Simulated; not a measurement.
Species: O, charge 0, triplet.

Quantity: first ionisation energy (O+ (quartet) against O (triplet)), in eV. Open shells are spin-unrestricted; no spin-orbit coupling. CBS(X,Y): correlation extrapolated as X^-3, Hartree-Fock from the larger set. A bracket is a step between two methods taken in the basis named. Functionals run without relativity, which enters their misses. Double hybrids freeze cores in their MP2 part. 'core' is core correlation in cc-pwCVTZ, 'X2C' scalar relativity in cc-pVTZ-DK, both at CCSD(T). Full CI freezes restricted core orbitals, also for open shells; the composite that ends in it estimates full CI at the basis-set limit.

Measured: 13.62 eV (NIST values in pymatgen's periodic table), between the lowest fine-structure levels.

Q: What does PBE/def2-TZVPD give here, and how do the other levels compare?

A: PBE gives 14.05 eV, 0.43 eV above it. Errors of the others: B3LYP/def2-TZVPD 0.51; PBE0/def2-TZVPD 0.22; B2PLYP/def2-TZVPD 0.14; CCSD(T)/CBS(aug-cc-pVTZ,aug-cc-pVQZ) + core + X2C -0.02; CCSD(T)/CBS(aug-cc-pVTZ,aug-cc-pVQZ) + [CCSDT(Q) - CCSD(T)]/aug-cc-pVQZ + [FCI - CCSDT(Q)]/aug-cc-pVTZ + core + X2C -0.01 eV. Nearer than PBE: PBE0/def2-TZVPD, B2PLYP/def2-TZVPD, CCSD(T)/CBS(aug-cc-pVTZ,aug-cc-pVQZ) + core + X2C, CCSD(T)/CBS(aug-cc-pVTZ,aug-cc-pVQZ) + [CCSDT(Q) - CCSD(T)]/aug-cc-pVQZ + [FCI - CCSDT(Q)]/aug-cc-pVTZ + core + X2C.
